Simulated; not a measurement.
The input, for the program:

```yaml
crystal:
  periodic: [false, false, false]
  atoms:
    - {symbol: B, position_ang: [0.000000, 0.000000, 0.129914]}
    - {symbol: B, position_ang: [0.000000, 0.000000, -1.601852]}
    - {symbol: H, position_ang: [0.000000, 0.000000, 1.471938]}
basis:
  gaussian: {orbitals: 6-31G}
magnetization: {spin_polarized: false, initial_magnetization: 3}
correlation: {method: fic_mrcisd_q, electrons: all, active_space: {window: {electrons: 5, orbitals: 5}, states: [{multiplicity: 5, weights: [1, 1, 1, 1, 1, 1, 1, 1, 1, 1, 1, 1, 1, 1, 1, 1, 1, 1, 1, 1, 1, 1, 1, 1, 1, 1, 1, 1, 1, 1]}]}}
```

```sh
$ dft run in.yaml --threads 1 --pin off --events-out ev --progress --plain --max-ram 2393MiB
```

Q: One thing in this input was set wrong on purpose, beside settings that are merely unusual. What is the gravest fault, and what does the program do?

A: Impossible set of states or weights. How the run ends: stopped by an error.
```
439 factors; integrals over basis functions are off by at most 1.3e-7 eV
mean field evaluation 1: about -1351.9205 eV, gradient 8.5e0 eV
mean field evaluation 2: about -1351.9233 eV, gradient 8.6e0 eV
mean field evaluation 4: about -1353.4406 eV, gradient 1.7e0 eV
mean field evaluation 8: about -1353.5287 eV, gradient 1.6e-1 eV
mean field evaluation 16: about -1347.8240 eV, gradient 8.0e0 eV
mean field evaluation 32: about -1351.9488 eV, gradient 1.2e1 eV
mean field -1353.52910397 eV, -49.7412771158 hartree, gradient 9.1e-7 eV, S^2 3.750000; 3 other end points of the search recorded, 0 dependent functions left out
reference -1353.52910397 eV, -49.7412771158 hartree; 7, 4 occupied and 13, 16 virtual orbitals, 439 factors
Error: 5 electrons in 5 orbitals have no state of multiplicity 5
```

Time and hardware: the run behind this (3 atoms in its input) lasted 0.12 s of wall time on one thread of Arm Neoverse V2. The host was shared with other jobs. The program was a development build.
